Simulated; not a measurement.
Molecule: C2H10O2Si2, net charge 0, singlet state. SMILES: [SiH3]OCCO[SiH3]
Geometry from a B3LYP-D3(BJ)/def2-TZVP optimisation:
```
C
H 1 1.0954
H 1 1.0954 2 108.10
O 1 1.4191 2 110.92 3 -121.81
C 1 1.5163 2 109.42 3 119.08
H 5 1.0954 1 109.42 2 -180.00
H 5 1.0954 6 108.10 1 119.08
O 5 1.4191 6 110.92 7 121.81
Si 4 1.6471 1 123.64 2 60.07
Si 8 1.6471 5 123.64 6 -60.07
H 9 1.4757 4 106.33 1 -180.00
H 10 1.4757 8 106.33 5 180.00
H 9 1.4847 11 110.43 4 -120.22
H 10 1.4847 12 110.43 8 120.22
H 9 1.4847 11 110.43 13 -119.55
H 10 1.4847 12 110.43 14 119.55
```


Property: enthalpy of formation at 298 K (from the atomisation energy, B3LYP-D3(BJ)/def2-TZVP harmonic zero-point and thermal terms from the program, and the atoms' enthalpies of formation in the G2/97 table, which holds older values for B and Si; no spin-orbit terms, and no core term in the frozen-core levels), in kcal/mol. Cores are frozen in the correlated levels unless marked. Open shells are spin-unrestricted. No spin-orbit coupling. Non-relativistic unless marked X2C. The coupled-cluster limit lacks core correlation, which all-electron functionals hold. Basis-set limits of correlation are two-point, X^-3; Hartree-Fock from the larger set.

| level | program | enthalpy of formation at 298 K (kcal/mol) |
|---|---|---|
| revPBE-D4/def2-TZVPD | unnamed code + dftd4 | -91.4 |
| B3LYP-D4/def2-TZVPD | unnamed code + dftd4 | -112.9 |
| r2SCAN0/def2-TZVPD | unnamed code | -93.5 |
| SCS-MP2/6-31G | unnamed code | 160.2 |

Predict the CCSD(T)/CBS(cc-pV(T+d)Z,cc-pV(Q+d)Z) result.

-118.7 kcal/mol
